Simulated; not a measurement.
# HAl–AlH, triplet along the distance Al1-H3

Starting geometry (PBE0/def2-TZVP stationary point for this spin, not checked as a minimum):

```xyz
4

Al    0.0000    0.0000    1.1500
Al    0.0000    0.0000   -1.1500
H     0.0000    0.0000    2.7245
H     0.0000    0.0000   -2.7245
```

From there H3 moves along the line of the two atoms named below, all else staying in place; atoms are numbered as listed. Energies are in kcal/mol, counted from the starting geometry at the same level.

Basis 6-31G. Correlated methods freeze the noble-gas cores. R marks a restricted (for open shells ROHF) determinant, U an unrestricted one.

Unrestricted rows (U) aren't spin-pure: their determinants' ⟨S²⟩ exceeds S(S+1) by up to 1.01, so they mix in states of higher spin. For open shells CISD and CISDTQ are restricted-active-space CI with the open shells as a complete middle space.

Full CI is exact within this basis and frozen core; it isn't the basis-set limit. The frozen core follows each run's orbitals, which can shift R against U totals by a few meV.

```tsv
distance Al1-H3 (Å)	full CI	unpaired electrons (full CI)	error UHF	error UCCSD	error UCCSD(T)	error UCCSDT	error CISDTQ	error UCCSDT(Q)
1.279	24.8	2.04	-2.1	-0.2	-0.1	0.0	0.0	0.0
1.437	5.3	2.05	-1.2	-0.1	0.0	0.0	0.0	0.0
1.575	0.0	2.06	0.0	0.0	0.0	0.0	0.0	0.0
1.712	0.9	2.07	1.5	0.1	0.1	0.0	0.0	0.0
1.966	10.5	2.11	4.7	0.4	0.2	0.0	0.1	0.0
2.165	20.4	2.17	5.7	0.9	0.4	0.1	0.1	0.0
2.499	35.4	2.43	1.9	1.8	1.1	0.1	0.3	0.0
2.881	46.5	3.03	-4.0	1.8	1.4	0.2	0.4	0.1
3.394	52.4	3.73	-7.7	0.7	0.7	0.2	0.4	0.1
4.194	54.3	4.00	-8.8	0.0	0.0	0.1	0.4	0.0
5.409	54.6	4.04	-9.0	-0.1	-0.1	0.0	0.4	0.0
```

Unpaired electrons are Σ n²(2−n)² over natural occupations. Errors are those of relative energies. In total energy the starting point itself misses full CI by: UHF 52.3, UCCSD 1.8, UCCSD(T) 0.7, UCCSDT 0.1, CISDTQ 0.1, UCCSDT(Q) 0.0 kcal/mol.

Spread of the error over the points with a reference, to 5.409 Å (largest less smallest): UCCSDT(Q) 0.1, UCCSDT 0.2, CISDTQ 0.4, UCCSD(T) 1.4, UCCSD 1.9, UHF 14.7 kcal/mol.

Going outwards, the relative energy of UHF first misses by more than 1.0 kcal/mol at 1.712 Å.

Run times: 240 timed runs behind this (inputs of 4 atoms) took 0.21 to 76 s of wall time each (median 2.7 s), on one thread of Arm Neoverse V2. Of these: PBE0/6-31G (10 runs), 0.99 to 5.5 s each; PBE/6-31G (10 runs), 0.72 to 8.5 s each; CCSD(T)/6-31G (22 runs), 0.6 to 4.6 s each; CCSDT(Q)/6-31G (22 runs), 2.3 to 8.5 s each. Launch command: `dft run in.yaml --threads 1 --pin off --events-out ev --progress --plain --max-ram 2393MiB`. The times give a sense of scale, and aren't a controlled comparison. The hosts were shared, so the times are rough. The program was a development build.
